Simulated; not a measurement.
GeH, doublet: the ladder up to UCCSDT(Q)

Geometry: that of the GeH, quartet, kept fixed.

```xyz
2

Ge    0.0000    0.0000    0.0000
H     0.0000    0.0000    1.5719
```

Basis cc-pVQZ. Correlated methods freeze the noble-gas cores and the filled d shells of p-block atoms, which leaves 5 electrons in 84 orbitals. R marks a restricted (for open shells ROHF) determinant, U an unrestricted one. Active spaces: valence = (5e, 5o) chosen from the atoms' valence shells. No spin–orbit coupling is included, and no scalar relativity.

Full CI isn't at hand for all of this; UCCSDT(Q) serves as the reference, and is uncertain by about the last step of the cluster series. The frozen core follows each run's orbitals, which can shift R against U totals by a few meV for light atoms and by up to 0.1 eV past Ca.

The UHF ⟨S²⟩ is 0.765, the T1 diagnostic (RCCSD) is 0.0203 and the largest doubles amplitude (RCCSD) is 0.062. The T1 diagnostic (UCCSD) is 0.0156.

Problem. From what is known of these methods and the diagnostics, rank them by the size of their error in total energy against UCCSDT(Q) in cc-pVQZ, smallest first (an estimate: the text doesn't fix the numbers).
A. UCCSDT
B. UMP2
C. UHF
D. UCCSD(T)
E. UCCSD

Solution. A (0.05 kcal/mol), D (0.41 kcal/mol), E (2.17 kcal/mol), B (14.29 kcal/mol), C (64.88 kcal/mol).

All errors are against UCCSDT(Q) in cc-pVQZ. Within each family the higher level lies nearer, as is usual though not guaranteed.

Natural occupations of CASSCF (valence space) about the gap: 1.978 1.939 1.000 0.054 0.029; effectively unpaired electrons, Σ n²(2−n)², 1.03.

Cost: 86 timed runs behind this (inputs of 2 atoms; 2 unconverged or failed) lasted 0.79 s to 10 min of wall time each (median 6.3 s), on 1 to 2 threads of AMD EPYC 7R13, plus one NVIDIA H100 GPU for 63 of the runs. Of these: CCSD(T)/cc-pVQZ (10 runs), 2.4 to 22 s each on one thread; CCSDT(Q)/cc-pVQZ (10 runs), 3.6 to 14 s each on one NVIDIA H100 GPU, with 2 threads. This isn't a like-for-like benchmark. The hosts and some GPUs were shared, so the times are rough. The program was a development build.
